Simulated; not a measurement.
The input, for the program:

```yaml
crystal:
  periodic: [false, false, false]
  atoms:
    - {symbol: Al, position_ang: [0.000000, 0.000000, 0.050833]}
    - {symbol: N, position_ang: [0.000000, 0.000000, -1.681761]}
    - {symbol: H, position_ang: [0.000000, 0.000000, 1.630928]}
basis:
  gaussian: {orbitals: cc-pVDZ}
magnetization: {spin_polarized: false, initial_magnetization: 1}
correlation: {method: ccsdtq, electrons: outside_noble_gas}
```

```sh
$ dft run in.yaml --threads 2 --pin off --events-out ev --progress --plain --max-ram 24576MiB --backend cuda --devices 0, --max-vram 18GiB
```

Output:

```
659 factors; integrals over basis functions are off by at most 1.8e-7 eV
mean field evaluation 1: about -8073.7552 eV, gradient 2.9e1 eV
mean field evaluation 2: about -8073.7573 eV, gradient 2.9e1 eV
mean field evaluation 4: about -8076.4318 eV, gradient 3.7e0 eV
mean field evaluation 8: about -8076.6875 eV, gradient 1.5e-1 eV
mean field evaluation 16: about -8076.4288 eV, gradient 3.7e0 eV
mean field evaluation 32: about -8076.6836 eV, gradient 6.2e-1 eV
mean field evaluation 64: about -8075.2696 eV, gradient 6.2e0 eV
mean field evaluation 96: about -8072.6471 eV, gradient 7.7e0 eV
mean field evaluation 128: about -8075.4950 eV, gradient 2.1e-4 eV
mean field evaluation 160: about -8072.8287 eV, gradient 3.3e-4 eV
...
cycle  20  -6.53367192 eV  change    8.7e-6 eV  update   1.6e-5
cycle  21  -6.53366376 eV  change    8.2e-6 eV  update   1.1e-5
cycle  22  -6.53366023 eV  change    3.5e-6 eV  update   7.5e-6
cycle  23  -6.53366449 eV  change   -4.3e-6 eV  update   4.7e-6
cycle  24  -6.53366709 eV  change   -2.6e-6 eV  update   3.4e-6
cycle  25  -6.53366473 eV  change    2.4e-6 eV  update   3.4e-6
cycle  26  -6.53366607 eV  change   -1.3e-6 eV  update   1.7e-6
cycle  27  -6.53366534 eV  change    7.3e-7 eV  update   8.4e-7
cycle  28  -6.53366451 eV  change    8.4e-7 eV  update   6.5e-7
cycle  29  -6.53366438 eV  change    1.3e-7 eV  update   3.8e-7
Total energy: -8083.22153080 eV, -297.0529122524 hartree
```

Ran on 2 threads of AMD EPYC 7R13 with a shared H100 80 GB, shared host: 31 s wall, 0.87 GiB peak host memory.
